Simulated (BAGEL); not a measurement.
**C2H4FNO (SMILES O=CNCF) at B3LYP/6-31G(d) (density fitting with qzvpp-jkfit, spherical functions)**

Aim: the energy change on altering one bond length of C2H4FNO at B3LYP/6-31G* (density fitting with qzvpp-jkfit, spherical functions), from 2 runs. 

The results are computed with BAGEL 1.2.2.

3 further runs of the same task are left out: 3 set aside as unsound or not needed.

## Step 1: The structure to begin with

C2H4FNO has 9 atoms, charge 0, and is taken as a singlet. SMILES: `O=CNCF`. Geometry: relaxed at PBE0-D4/def2-TZVP. This is one conformer, not always the lowest.

Bond lengths: O1–C2 1.203 Å, C2–N3 1.365 Å, N3–C4 1.414 Å, C4–F5 1.384 Å, C2–H6 1.105 Å, N3–H7 1.006 Å, C4–H8 1.089 Å, C4–H9 1.091 Å. Some angles: O1–C2–N3 125.0°, C2–N3–C4 122.5°, N3–C4–F5 111.2°, O1–C2–H6 123.0°, N3–C2–H6 112.0°, C2–N3–H7 117.8°, C4–N3–H7 118.9°, N3–C4–H8 108.5°, N3–C4–H9 110.4°, F5–C4–H8 108.1°.

## Step 2: A single-point energy at B3LYP/6-31G(d) (density fitting with qzvpp-jkfit, spherical functions)

Contents of input.json:

```json
{ "bagel": [

{
  "title": "molecule",
  "basis": "6-31gs.json",
  "df_basis": "qzvpp-jkfit",
  "angstrom": true,
  "geometry": [
    { "atom": "O", "xyz": [      -1.594800,       0.219400,       1.164100 ] },
    { "atom": "C", "xyz": [      -0.461400,       0.619800,       1.116600 ] },
    { "atom": "N", "xyz": [       0.475600,       0.212400,       0.210900 ] },
    { "atom": "C", "xyz": [       0.166700,      -0.652700,      -0.863900 ] },
    { "atom": "F", "xyz": [      -0.120900,       0.060300,      -2.014300 ] },
    { "atom": "H", "xyz": [      -0.053000,       1.356300,       1.832700 ] },
    { "atom": "H", "xyz": [       1.372200,       0.669000,       0.225100 ] },
    { "atom": "H", "xyz": [      -0.714400,      -1.235000,      -0.596600 ] },
    { "atom": "H", "xyz": [       1.018600,      -1.295800,      -1.091700 ] }
  ]
},

{ "title": "ks", "xc_func": "b3lyp" },

{ "title": "print", "file": "orbitals.molden", "orbitals": true }

]}
```

The basis set 6-31G* is read from a file made from the Basis Set Exchange's data (not shown).

Started as:

```sh
$ BAGEL_NUM_THREADS=1 BAGEL input.json > input.out
```

The log of the run:

```text
* using 1 threads per process

  ===============================================================
  ===============================================================

  *** Geometry ***

  { "atom" : "O", "xyz" : [     -3.013735,      0.414606,      2.199830 ] },
  { "atom" : "C", "xyz" : [     -0.871920,      1.171252,      2.110068 ] },
  { "atom" : "N", "xyz" : [      0.898754,      0.401378,      0.398543 ] },
  { "atom" : "C", "xyz" : [      0.315017,     -1.233424,     -1.632534 ] },
  { "atom" : "F", "xyz" : [     -0.228468,      0.113950,     -3.806475 ] },
  { "atom" : "H", "xyz" : [     -0.100155,      2.563036,      3.463301 ] },
  { "atom" : "H", "xyz" : [      2.593082,      1.264227,      0.425377 ] },
  { "atom" : "H", "xyz" : [     -1.350020,     -2.333812,     -1.127411 ] },
  { "atom" : "H", "xyz" : [      1.924875,     -2.448707,     -2.063014 ] },

  Number of auxiliary basis functions:      453

  Since a DF basis is specified, we compute 2- and 3-index integrals:
    o Being stored without compression. Storage requirement is 0.022 GB

  Number of basis functions:       78
  Number of electrons      :       40

    * METHOD: MOLECULE                             0.18

  *** Kohn-Sham DFT ***

    * Removing 17216 points whose weight is below 1.00e-10
    * Grid points: 116938

  === Nuclear Repulsion ===
   176.9838265166

       - DIIS with orbital gradients will be used.

  === KS iteration (b3lyp / 6-31gs.json) ===
      0       -278.40027972          0.14581441           0.32
      1       -268.40715352          0.17935227           0.30
      2       -259.55053515          0.22376866           0.30
      3       -291.63500149          0.14165987           0.30
      4       -289.26297586          0.15964513           0.30
      5       -307.91175539          0.03393835           0.30
      6       -307.29945395          0.05248416           0.30
      7       -308.36469177          0.01147285           0.30
      8       -308.42011923          0.00352951           0.29
      9       -308.42369129          0.00222944           0.29
     10       -308.42551318          0.00055020           0.29
     11       -308.42564652          0.00010637           0.29
     12       -308.42564914          0.00007716           0.29
     13       -308.42565128          0.00001956           0.29
     14       -308.42565135          0.00001422           0.29
     15       -308.42565143          0.00000285           0.29
     16       -308.42565144          0.00000139           0.29
     17       -308.42565144          0.00000047           0.29
     18       -308.42565144          0.00000015           0.30
     19       -308.42565144          0.00000008           0.29
     20       -308.42565144          0.00000004           0.29
     21       -308.42565144          0.00000001           0.29
    * SCF iteration converged.

    * Permanent dipole moment:
           (   -1.424717,     0.018804,    -0.188276) a.u.

    * METHOD: KS                                   7.04

    * METHOD: PRINT                                0.01

  ===============================================================
```

It took 7.5 s on 1 thread of Arm Neoverse V2, shared host; peak memory 0.43 GiB.

## Step 3: The distorted shape

Contents of input.json:

```json
{ "bagel": [

{
  "title": "molecule",
  "basis": "6-31gs.json",
  "df_basis": "qzvpp-jkfit",
  "angstrom": true,
  "geometry": [
    { "atom": "O", "xyz": [   -2.670728,   -0.328524,    1.147060 ] },
    { "atom": "C", "xyz": [   -1.537328,    0.071876,    1.099560 ] },
    { "atom": "N", "xyz": [   -0.600328,   -0.335524,    0.193860 ] },
    { "atom": "C", "xyz": [   -0.909228,   -1.200624,   -0.880940 ] },
    { "atom": "F", "xyz": [   -1.196828,   -0.487624,   -2.031340 ] },
    { "atom": "H", "xyz": [   -1.128928,    0.808376,    1.815660 ] },
    { "atom": "H", "xyz": [    1.372200,    0.669000,    0.225100 ] },
    { "atom": "H", "xyz": [   -1.790328,   -1.782924,   -0.613640 ] },
    { "atom": "H", "xyz": [   -0.057328,   -1.843724,   -1.108740 ] }
  ]
},
{ "title": "ks", "xc_func": "b3lyp", "charge": 0 },
{ "title": "print", "file": "orbitals.molden", "orbitals": true }

]}
```

The basis set 6-31G* is read from a file made from the Basis Set Exchange's data (not shown).

Started as:

```sh
$ BAGEL_NUM_THREADS=1 BAGEL input.json > input.out
```

The log of the run:

```text
* using 1 threads per process

  ===============================================================
  ===============================================================

  *** Geometry ***

  { "atom" : "O", "xyz" : [     -5.046944,     -0.620820,      2.167629 ] },
  { "atom" : "C", "xyz" : [     -2.905129,      0.135826,      2.077867 ] },
  { "atom" : "N", "xyz" : [     -1.134456,     -0.634048,      0.366342 ] },
  { "atom" : "C", "xyz" : [     -1.718192,     -2.268851,     -1.664735 ] },
  { "atom" : "F", "xyz" : [     -2.261677,     -0.921476,     -3.838676 ] },
  { "atom" : "H", "xyz" : [     -2.133365,      1.527609,      3.431100 ] },
  { "atom" : "H", "xyz" : [      2.593082,      1.264227,      0.425377 ] },
  { "atom" : "H", "xyz" : [     -3.383230,     -3.369238,     -1.159612 ] },
  { "atom" : "H", "xyz" : [     -0.108334,     -3.484133,     -2.095215 ] },

  Number of auxiliary basis functions:      453

  Since a DF basis is specified, we compute 2- and 3-index integrals:
    o Being stored without compression. Storage requirement is 0.022 GB

  Number of basis functions:       78
  Number of electrons      :       40

    * METHOD: MOLECULE                             0.18

  *** Kohn-Sham DFT ***

    * Removing 16045 points whose weight is below 1.00e-10
    * Grid points: 118109

  === Nuclear Repulsion ===
   173.0143561046

       - DIIS with orbital gradients will be used.

  === KS iteration (b3lyp / 6-31gs.json) ===
      0       -278.28598314          0.14197381           0.32
      1       -267.64232351          0.17521879           0.30
      2       -263.44437148          0.19581683           0.29
      3       -291.45707301          0.15035304           0.29
      4       -302.72325595          0.09152474           0.29
      5       -305.45626679          0.07217137           0.29
      6       -307.86478485          0.02499458           0.29
      7       -308.09512425          0.01584569           0.29
      8       -308.15136380          0.01068670           0.29
      9       -308.22220573          0.00566265           0.29
     10       -308.23260863          0.00282882           0.30
     11       -308.23633397          0.00067883           0.30
     12       -308.23648660          0.00037205           0.30
     13       -308.23655644          0.00017757           0.30
     14       -308.23656813          0.00004464           0.30
     15       -308.23656885          0.00003415           0.30
     16       -308.23656945          0.00000524           0.30
     17       -308.23656946          0.00000513           0.30
     18       -308.23656947          0.00000267           0.30
     19       -308.23656946          0.00000585           0.30
     20       -308.23656947          0.00000150           0.30
     21       -308.23656947          0.00000052           0.30
     22       -308.23656947          0.00000017           0.30
     23       -308.23656947          0.00000009           0.29
     24       -308.23656947          0.00000004           0.30
     25       -308.23656947          0.00000002           0.30
     26       -308.23656947          0.00000001           0.30
    * SCF iteration converged.

    * Permanent dipole moment:
           (   -1.142360,     0.105925,    -0.207789) a.u.

    * METHOD: KS                                   8.55

    * METHOD: PRINT                                0.01

  ===============================================================
```

It took 9 s on 1 thread of Arm Neoverse V2, shared host; peak memory 0.43 GiB.

## Step 4: Summary of results

At B3LYP/6-31G* (density fitting with qzvpp-jkfit, spherical functions):

| quantity | value |
| --- | --- |
| first shape: total energy | -308.42565 Eh |
| first shape: dipole moment | 3.65 D |
| first shape: HOMO energy | -7.31 eV |
| first shape: LUMO energy | 0.31 eV |
| first shape: HOMO–LUMO gap | 7.62 eV |
| distorted shape: total energy | -308.23657 Eh |
| distorted shape: dipole moment | 2.96 D |
| distorted shape: HOMO energy | -7.58 eV |
| distorted shape: LUMO energy | -5.12 eV |
| distorted shape: HOMO–LUMO gap | 2.47 eV |
| energy change with the N3–H7 bond stretched from 1.006 to 2.214 Å | 5.145 eV |

In words: One bond (distorted shape) is far stretched, which a spin-restricted single reference describes badly; a broken-symmetry solution may lie lower. With the N3–H7 bond stretched from 1.006 to 2.214 Å the energy rises by 5.15 eV (119 kcal/mol). The first shape isn't relaxed at this level, so the change isn't measured from a minimum. A restricted reference can't describe the breaking bond well at this length.
